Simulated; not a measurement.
Born–Oppenheimer molecular dynamics of C2H5ClNOP (11 atoms, charge 0, multiplicity 1). It starts at the highest image of a converged band. Of that band: Neighbouring images differ by up to 1.4 eV, so the band resolves the path poorly. A vibrational analysis at the climbing image gives one clearly imaginary mode, 1170i cm⁻¹: a first-order saddle point.

Method: RKS PBE-D4/def2-SVP.

```yaml
ensemble: NVE (velocity Verlet)
time_step: 0.5 fs
steps_asked: 200
starting_velocities_drawn_for: 300 K
seed: 8729
```

First frame:

```xyz
11
Properties=species:S:1:pos:R:3
O 1.345 -2.906 -0.054
P 0.362 -2.120 1.046
N 0.226 -0.570 0.218
C -0.620 0.438 0.405
C -0.455 1.692 -0.356
Cl -1.724 1.831 -1.708
H 1.304 -2.461 -0.927
H 1.205 -0.646 0.912
H -1.492 0.347 1.084
H -0.616 2.600 0.256
H 0.530 1.736 -0.855
```

(1) What does the run give?

(2) What happens to the structure?

(3) How do temperature and energy run in time?

## Answers

(1) All steps were run.

```
steps done                                               : 200
time covered                                             : 100 fs
mean temperature over the second half                    : 859 K
spread of the potential energy over the second half      : 33.2 meV per atom
mean potential energy of the second half above the start : -59.1 meV per atom
```

The conserved energy stayed within 0.32 meV per atom of its start (net change 0.12 meV per atom), so the integration is sound. The kinetic energy rose, since the run started high on the potential surface and went downhill. A run of 0.1 ps of so small a system gives no equilibrium averages. The orbitals stay closed-shell, which can raise the energy where a bond breaks towards radicals; this wasn't checked here.

(2) Between its relaxed ends the band would form N3–H8 and break P2–H8. These pairs go: N3–H8 1.20 → 1.71 Å, P2–H8 1.70 → 1.47 Å. In the last frame they stand as before the step (other bonds may differ from the relaxed reactants and products). These pairs come and go: their bonding changes 5 times, last at 65 of 100 fs, so the outcome isn't settled. It ends as one piece, C2H5ClNOP. Pairs count as bonded within 1.25 times the sum of covalent radii (0.12 Å more for H–H). Another seed would give other details.

(3) 
```json
{"time (fs)": "0.0", "T (K)": "300", "potential energy less start (eV)": "0.000", "conserved less start (meV/atom)": "0.00"}
{"time (fs)": "3.0", "T (K)": "219", "potential energy less start (eV)": "0.096", "conserved less start (meV/atom)": "0.14"}
{"time (fs)": "6.0", "T (K)": "231", "potential energy less start (eV)": "0.082", "conserved less start (meV/atom)": "0.11"}
{"time (fs)": "9.0", "T (K)": "343", "potential energy less start (eV)": "-0.048", "conserved less start (meV/atom)": "0.14"}
{"time (fs)": "12.0", "T (K)": "774", "potential energy less start (eV)": "-0.550", "conserved less start (meV/atom)": "0.12"}
{"time (fs)": "15.0", "T (K)": "1346", "potential energy less start (eV)": "-1.217", "conserved less start (meV/atom)": "-0.01"}
{"time (fs)": "18.0", "T (K)": "1483", "potential energy less start (eV)": "-1.378", "conserved less start (meV/atom)": "-0.11"}
{"time (fs)": "21.0", "T (K)": "1052", "potential energy less start (eV)": "-0.874", "conserved less start (meV/atom)": "0.09"}
{"time (fs)": "24.0", "T (K)": "655", "potential energy less start (eV)": "-0.412", "conserved less start (meV/atom)": "0.13"}
{"time (fs)": "27.0", "T (K)": "500", "potential energy less start (eV)": "-0.232", "conserved less start (meV/atom)": "0.05"}
{"time (fs)": "30.0", "T (K)": "434", "potential energy less start (eV)": "-0.155", "conserved less start (meV/atom)": "0.09"}
{"time (fs)": "33.0", "T (K)": "428", "potential energy less start (eV)": "-0.147", "conserved less start (meV/atom)": "0.18"}
{"time (fs)": "36.0", "T (K)": "927", "potential energy less start (eV)": "-0.730", "conserved less start (meV/atom)": "-0.09"}
{"time (fs)": "39.0", "T (K)": "1125", "potential energy less start (eV)": "-0.960", "conserved less start (meV/atom)": "0.01"}
{"time (fs)": "42.0", "T (K)": "995", "potential energy less start (eV)": "-0.808", "conserved less start (meV/atom)": "0.11"}
{"time (fs)": "45.0", "T (K)": "1053", "potential energy less start (eV)": "-0.876", "conserved less start (meV/atom)": "0.01"}
{"time (fs)": "48.0", "T (K)": "1058", "potential energy less start (eV)": "-0.882", "conserved less start (meV/atom)": "0.03"}
{"time (fs)": "51.0", "T (K)": "774", "potential energy less start (eV)": "-0.552", "conserved less start (meV/atom)": "-0.08"}
{"time (fs)": "54.0", "T (K)": "418", "potential energy less start (eV)": "-0.135", "conserved less start (meV/atom)": "0.23"}
{"time (fs)": "57.0", "T (K)": "793", "potential energy less start (eV)": "-0.574", "conserved less start (meV/atom)": "-0.01"}
{"time (fs)": "60.0", "T (K)": "981", "potential energy less start (eV)": "-0.792", "conserved less start (meV/atom)": "-0.02"}
{"time (fs)": "63.0", "T (K)": "1009", "potential energy less start (eV)": "-0.824", "conserved less start (meV/atom)": "0.10"}
{"time (fs)": "66.0", "T (K)": "1150", "potential energy less start (eV)": "-0.989", "conserved less start (meV/atom)": "0.02"}
{"time (fs)": "69.0", "T (K)": "1206", "potential energy less start (eV)": "-1.055", "conserved less start (meV/atom)": "-0.07"}
{"time (fs)": "72.0", "T (K)": "872", "potential energy less start (eV)": "-0.664", "conserved less start (meV/atom)": "0.06"}
{"time (fs)": "75.0", "T (K)": "518", "potential energy less start (eV)": "-0.252", "conserved less start (meV/atom)": "0.13"}
{"time (fs)": "78.0", "T (K)": "489", "potential energy less start (eV)": "-0.219", "conserved less start (meV/atom)": "0.04"}
{"time (fs)": "81.0", "T (K)": "627", "potential energy less start (eV)": "-0.378", "conserved less start (meV/atom)": "0.17"}
{"time (fs)": "84.0", "T (K)": "1094", "potential energy less start (eV)": "-0.923", "conserved less start (meV/atom)": "0.02"}
{"time (fs)": "87.0", "T (K)": "1469", "potential energy less start (eV)": "-1.361", "conserved less start (meV/atom)": "-0.10"}
{"time (fs)": "90.0", "T (K)": "1325", "potential energy less start (eV)": "-1.192", "conserved less start (meV/atom)": "0.02"}
{"time (fs)": "93.0", "T (K)": "867", "potential energy less start (eV)": "-0.659", "conserved less start (meV/atom)": "0.06"}
{"time (fs)": "96.0", "T (K)": "513", "potential energy less start (eV)": "-0.247", "conserved less start (meV/atom)": "0.09"}
{"time (fs)": "99.0", "T (K)": "481", "potential energy less start (eV)": "-0.209", "conserved less start (meV/atom)": "0.14"}
```

Time of the run: 4.7 min on 2 threads of Intel(R) Xeon(R) Platinum 8488C (Sapphire Rapids) (shared host), peak memory 0.17 GiB.
